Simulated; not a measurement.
Reaction (substitution at a C–N bond): `NCF` + `O=CO` → `O=COCF` + NH₃

Isolated molecules relaxed with PBE0-D4/def2-TZVP; ΔE leaves out vibrations. CCSD(T)/CBS adds triple-zeta CCSD(T) − MP2 to the extrapolated MP2 energy (def2 sets, frozen cores). This one scheme is used for every species. DFT in def2-TZVPP. Each species was taken in one conformer, which may not be the lowest.

| level | ΔE (kcal/mol) |
| --- | --- |
| r2SCAN | 6.3 |
| MP2/CBS(def2) | 6.1 |

**Question.** What does CCSD(T)/CBS give? (Estimate.)

**Answer.** The calculation gave: +5.5 kcal/mol. The listed levels differ from it by 0.8, 0.6 kcal/mol.

Largest T1 diagnostic among the species: 0.016.

CCSD(T)/CBS has its own doubt, a few kJ/mol and more with outer-core shells, so smaller differences from it don't rank the levels.

Wall times of runs on species here: PBE0-D4/def2-TZVP vibrational analysis (3 runs), 7.5 to 51 s each. They ran on 2 threads of various AMD EPYC and Arm Neoverse processors. Shared hosts; development build.
